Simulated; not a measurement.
Input for the program: R-wB97X-V/def2-TZVPP on SiH2 (SMILES [SiH2]).

Input:
```yaml
crystal:
  periodic: [false, false, false]
  atoms:
    - {symbol: Si, position_ang: [-0.00042627, 0.12903941, -0.00000000]}
    - {symbol: H, position_ang: [-1.08856710, -0.93167321, 0.00000000]}
    - {symbol: H, position_ang: [1.09469870, -0.92446096, 0.00000000]}
basis:
  gaussian:
    orbitals: def2-TZVPP
hamiltonian:
  xc: {name: wB97X-V}
accuracy: high
phonons: {}
scf: {lower_state_search: off}
```

Question: Predict the final total energy.

Answer: -290.5651 hartree.

Question: How many basis functions does it have, and what does it roughly cost on one machine?

Answer: 70 functions; roughly 28 core-seconds.
